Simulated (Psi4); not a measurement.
# HF/6-31G(d) (spherical functions) run of C2H3Cl2F (1,1-dichloro-1-fluoroethane)

What is the vertical ionisation energy of C2H3Cl2F (1,1-dichloro-1-fluoroethane) at HF/6-31G* (spherical functions)? 

Program for the calculation: Psi4 1.11.

3 further runs of the same task are left out: 3 set aside as unsound or not needed.

### Step 1. The molecule

The species is C2H3Cl2F (8 atoms), meant as a singlet with charge 0. As SMILES, `CC(F)(Cl)Cl`. The coordinates come from a PBE0-D4/def2-TZVP relaxation.

Bond lengths: C1–C2 1.502 Å, C2–F3 1.348 Å, C2–Cl4 1.776 Å, C2–Cl5 1.776 Å, C1–H6 1.091 Å, C1–H7 1.091 Å, C1–H8 1.088 Å. Some angles: C1–C2–F3 110.1°, C1–C2–Cl4 111.1°, C1–C2–Cl5 111.1°, F3–C2–Cl4 107.6°, F3–C2–Cl5 107.6°, Cl4–C2–Cl5 109.3°, C2–C1–H6 108.9°, C2–C1–H7 108.9°, C2–C1–H8 110.1°, H6–C1–H7 109.8°.

### Step 2. Energy and forces at HF/6-31G(d) (spherical functions)

File job.json:

```json
{
  "schema_name": "qcschema_input",
  "schema_version": 1,
  "molecule": {
    "schema_name": "qcschema_molecule",
    "schema_version": 2,
    "symbols": ["C", "C", "F", "Cl", "Cl", "H", "H", "H"],
    "geometry": [-0.25227844, -0.95601245, 1.22132999, 0.37681139, 0.73944983, -0.96621697, 2.87918672, 1.21547184, -1.01553882, -0.43917235, -0.70430093, -3.88508794, -1.21150342, 3.68534389, -0.70486784, 0.30878125, -0.02229877, 2.97064947, 0.78404737, -2.72498507, 1.01270423, -2.27163977, -1.34038274, 1.26158116],
    "molecular_charge": 0,
    "molecular_multiplicity": 1,
    "fix_symmetry": "c1",
    "fix_com": true,
    "fix_orientation": true
  },
  "driver": "gradient",
  "model": {
    "method": "hf",
    "basis": "6-31G*"
  },
  "keywords": {
    "reference": "rhf",
    "puream": true,
    "e_convergence": 1e-09,
    "d_convergence": 1e-08,
    "scf_type": "pk",
    "scf_properties": ["MAYER_INDICES", "LOWDIN_CHARGES", "MULLIKEN_CHARGES"]
  }
}
```

Command:

```sh
$ psi4 --qcschema job.json -n 1 --memory 1600MB
```

stdout (excerpt; [...] marks lines left out):

```text
[...]
  Running in c1 symmetry.
[...]
  Nuclear repulsion =  300.005224920143007
[...]
  Multiplicity = 1
[...]
  Nalpha       = 29
  Nbeta        = 29
[...]
    Number of basis functions: 84
[...]
   @RHF iter   1: -1095.74649799878398   -2.63958e-01   5.62627e-03 DIIS/ADIIS
[...]
   @RHF iter  12: -1095.86793758218641   -2.50111e-12   3.25885e-09 DIIS
[...]
    Orbital Energies [Eh]
    ---------------------
    Doubly Occupied:
       1A   -104.835331     2A   -104.835315     3A    -26.333167
       4A    -11.459302     5A    -11.258402     6A    -10.576026
       7A    -10.576007     8A     -8.044489     9A     -8.044480
      10A     -8.040908    11A     -8.040902    12A     -8.040867
      13A     -8.040862    14A     -1.659590    15A     -1.206977
      16A     -1.111202    17A     -1.032432    18A     -0.860426
      19A     -0.736588    20A     -0.735218    21A     -0.715838
      22A     -0.621086    23A     -0.590776    24A     -0.579472
      25A     -0.536316    26A     -0.495327    27A     -0.471287
      28A     -0.471019    29A     -0.451083
[...]
  @RHF Final Energy: -1095.86793758218641
   => Energetics <=
    Nuclear Repulsion Energy =            300.0052249201430072
    One-Electron Energy =               -2110.9449375298681844
    Two-Electron Energy =                 715.0717750275387061
    Total Energy =                      -1095.8679375821864141
[...]
 Multipole Moments:
 ------------------------------------------------------------------------------------
     Multipole            Electronic (a.u.)      Nuclear  (a.u.)        Total (a.u.)
 ------------------------------------------------------------------------------------
 L = 1.  Multiply by 2.5417464519 to convert [e a0] to [Debye]
 Dipole X            :          2.3402885           -2.5804211           -0.2401326
 Dipole Y            :        -56.7557412           56.2299346           -0.5258067
 Dipole Z            :         81.0610735          -80.3934847            0.6675888
 Magnitude           :                                                    0.8830692
[...]
  Mulliken Charges: (a.u.)
   Center  Symbol    Alpha    Beta     Spin     Total
       1     C     3.25835  3.25835  0.00000 -0.51669
       2     C     2.86691  2.86691  0.00000  0.26618
       3     F     4.69528  4.69528  0.00000 -0.39056
       4    CL     8.50110  8.50110  0.00000 -0.00221
       5    CL     8.50109  8.50109  0.00000 -0.00218
       6     H     0.39167  0.39167  0.00000  0.21666
       7     H     0.39167  0.39167  0.00000  0.21666
       8     H     0.39393  0.39393  0.00000  0.21214
   Total alpha = 29.00000, Total beta = 29.00000, Total charge = -0.00000
[...]
  -Total Gradient:
     Atom            X                  Y                   Z
    ------   -----------------  -----------------  -----------------
       1        0.000898258164     0.005561155112    -0.007442066927
       2       -0.006571987292    -0.005844641173     0.006493577331
       3        0.011751549708     0.002651400040    -0.000801814118
       4       -0.002105235036    -0.000363945736    -0.000941233353
       5       -0.002247430847     0.000483891330    -0.000311320456
       6        0.001281825076     0.003260150922     0.004826819528
       7        0.002753611778    -0.005141743885    -0.001255059589
       8       -0.005760591545    -0.000606266604    -0.000568902408
[...]
```

The result, in JSON:

```text
{
 "driver": "gradient",
 "model": {
  "method": "hf",
  "basis": "6-31G*"
 },
 "success": true,
 "return_result": [0.0008982581637842178, 0.005561155112182081, -0.007442066926764954, -0.00657198729150936, -0.005844641172535706, 0.006493577331008776, 0.011751549707515574, 0.0026514000400311016, -0.0008018141180054679, -0.0021052350361523975, -0.0003639457364047888, -0.0009412333530013084, -0.0022474308474323273, 0.00048389132963880255, -0.0003113204555357414, 0.001281825076223972, 0.003260150921550131, 0.004826819528141013, 0.002753611778471804, -0.005141743885163752, -0.0012550595889245578, -0.005760591544855309, -0.0006062666043410228, -0.0005689024079993761],
 "properties": {
  "calcinfo_nbasis": 84,
  "calcinfo_nmo": 84,
  "calcinfo_nalpha": 29,
  "calcinfo_nbeta": 29,
  "calcinfo_natom": 8,
  "nuclear_repulsion_energy": 300.005224920143,
  "return_energy": -1095.8679375821864,
  "return_gradient": [0.0008982581637842178, 0.005561155112182081, -0.007442066926764954, -0.00657198729150936, -0.005844641172535706, 0.006493577331008776, 0.011751549707515574, 0.0026514000400311016, -0.0008018141180054679, -0.0021052350361523975, -0.0003639457364047888, -0.0009412333530013084, -0.0022474308474323273, 0.00048389132963880255, -0.0003113204555357414, 0.001281825076223972, 0.003260150921550131, 0.004826819528141013, 0.002753611778471804, -0.005141743885163752, -0.0012550595889245578, -0.005760591544855309, -0.0006062666043410228, -0.0005689024079993761],
  "scf_one_electron_energy": -2110.944937529868,
  "scf_two_electron_energy": 715.0717750275387,
  "scf_dipole_moment": [-0.24013257727918136, -0.525806654286086, 0.6675888442614593],
  "scf_total_energy": -1095.8679375821864,
  "scf_total_gradient": [0.0008982581637842178, 0.005561155112182081, -0.007442066926764954, -0.00657198729150936, -0.005844641172535706, 0.006493577331008776, 0.011751549707515574, 0.0026514000400311016, -0.0008018141180054679, -0.0021052350361523975, -0.0003639457364047888, -0.0009412333530013084, -0.0022474308474323273, 0.00048389132963880255, -0.0003113204555357414, 0.001281825076223972, 0.003260150921550131, 0.004826819528141013, 0.002753611778471804, -0.005141743885163752, -0.0012550595889245578, -0.005760591544855309, -0.0006062666043410228, -0.0005689024079993761],
  "scf_iterations": 12
 }
}
```

Run time: 6.9 s. Hardware: 1 thread of Intel Xeon Platinum 8488C (Sapphire Rapids), shared host; peak memory 0.28 GiB.

### Step 3. The doublet cation

File job.inp:

```
memory 1600 mb

molecule system {
  1 2
  C     -0.133500    -0.505900     0.646300
  C      0.199400     0.391300    -0.511300
  F      1.523600     0.643200    -0.537400
  Cl    -0.232400    -0.372700    -2.055900
  Cl    -0.641100     1.950200    -0.373000
  H      0.163400    -0.011800     1.572000
  H      0.414900    -1.442000     0.535900
  H     -1.202100    -0.709300     0.667600
  symmetry c1
}

set basis 6-31G*
set reference uhf
set puream true
set e_convergence 1e-09
set d_convergence 1e-08
set scf_type pk
set maxiter 200

result, w = gradient("hf", return_wfn=True)
oeprop(w, "WIBERG_LOWDIN_INDICES", "MAYER_INDICES", "MULLIKEN_CHARGES", title="HF")
```

Command:

```sh
$ psi4 job.inp job.out -n 1
```

job.out (excerpt; [...] marks lines left out):

```text
[...]
  Running in c1 symmetry.
[...]
  Nuclear repulsion =  300.005224811808034
[...]
  Multiplicity = 2
[...]
  Nalpha       = 29
  Nbeta        = 28
[...]
    Number of basis functions: 84
[...]
   @UHF iter   1: -1095.29860459662154    1.83936e-01   6.31684e-03 ADIIS/DIIS
[...]
   @UHF iter  25: -1095.45686658940872   -1.81899e-12   7.43001e-09 DIIS
[...]
   @S^2 Observed:                7.866634473E-01
[...]
  @UHF Final Energy: -1095.45686658940872
   => Energetics <=
    Nuclear Repulsion Energy =            300.0052248118080342
    One-Electron Energy =               -2096.0539469535324315
    Two-Electron Energy =                 700.5918555523155646
    Total Energy =                      -1095.4568665894087189
  UHF NO Occupations:
  HONO-2 :   27  A 1.9987931
  HONO-1 :   28  A 1.9839895
[...]
 Multipole Moments:
 ------------------------------------------------------------------------------------
     Multipole            Electronic (a.u.)      Nuclear  (a.u.)        Total (a.u.)
 ------------------------------------------------------------------------------------
 L = 1.  Multiply by 2.5417464519 to convert [e a0] to [Debye]
 Dipole X            :          0.4527175           -1.2219839           -0.7692664
 Dipole Y            :          3.7339766           -4.0997213           -0.3657447
 Dipole Z            :         -5.0439844            5.3622794            0.3182949
 Magnitude           :                                                    0.9093138
[...]
  -Total Gradient:
     Atom            X                  Y                   Z
    ------   -----------------  -----------------  -----------------
       1        0.007809573334     0.005851499130    -0.006166188421
       2       -0.053293654492     0.012012660725    -0.029507697834
       3        0.033175687956     0.002120677014     0.005133329889
       4        0.010385408184    -0.023230874018     0.003778548861
       5        0.005345370562     0.005445808925     0.024568074001
       6       -0.000019982381     0.003264105695     0.005305194045
       7        0.001583125552    -0.005882856850    -0.001315754050
       8       -0.004985528714     0.000418979406    -0.001795506497
[...]
```

Wall time 7.8 s (1 thread of Intel Xeon Platinum 8488C (Sapphire Rapids), shared host); peak memory 0.28 GiB.

### Step 4. What came out

At HF/6-31G* (spherical functions):

```
                                          quantity           value
                    singlet C2H3Cl2F: total energy  -1095.86794 Eh
                   singlet C2H3Cl2F: dipole moment          2.24 D
                     singlet C2H3Cl2F: HOMO energy       -12.27 eV
                     singlet C2H3Cl2F: LUMO energy         4.10 eV
                   singlet C2H3Cl2F: HOMO–LUMO gap        16.37 eV
        singlet C2H3Cl2F: largest force on an atom      0.621 eV/Å
                      doublet cation: total energy  -1095.45687 Eh
doublet cation: HOMO energy (highest over α and β)       -17.72 eV
 doublet cation: LUMO energy (lowest over α and β)       -10.10 eV
                              doublet cation: ⟨S²⟩           0.787
          doublet cation: largest force on an atom      3.193 eV/Å
vertical ionisation energy (to the doublet cation)       11.186 eV
```

In words: Removing an electron at fixed nuclei costs 11.19 eV (258 kcal/mol). The largest force (singlet C2H3Cl2F) is 0.62 eV/Å: the shape isn't a stationary point for this species at this level. The negative HOMO energy of the first species, 12.27 eV, lies 1.09 eV above that difference. Mulliken charges (singlet C2H3Cl2F) run from -0.52 on C1 to +0.27 on C2. Mulliken charges (doublet cation) run from -0.55 on C1 to +0.46 on Cl5; they depend strongly on the basis.
